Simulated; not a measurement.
Antifluorite Mg2Si, treated with G0W0@PBEsol (unnamed code hard PAW, contour deformation).

The cell has the measured lattice parameters. Conventional cell: a = 6.3470 Å, b = 6.3470 Å, c = 6.3470 Å, α = 90.00°, β = 90.00°, γ = 90.00°.

The quasiparticle gap at Γ at a fixed k mesh 4×4×4:

```
response cutoff           value (eV)
------------------------  ----------
150 eV, 490 empty bands        2.339
200 eV, 754 empty bands        2.345
250 eV, 1054 empty bands       2.348
300 eV, 1386 empty bands       2.351
```

Taking the value to converge with the response cutoff E as E^(−3/2), extrapolate from the last two rows.

With y = y∞ + c/w and weights w = 3953 and 5196 for the last two rows, y∞ = (w2 y2 − w1 y1)/(w2 − w1) = (5196 × 2.351 − 3953 × 2.348)/1243 = 2.361 eV, which lies 0.010 beyond the last row. Successive pairs of rows give 2.356, 2.356, 2.361. The limit also hangs on the law assumed, so its last digits aren't firm.

The other settings are not extrapolated, so this is the limit in one setting alone.

At the last cutoff the smallest gap on this mesh is 0.58 eV, with an edge away from Γ.
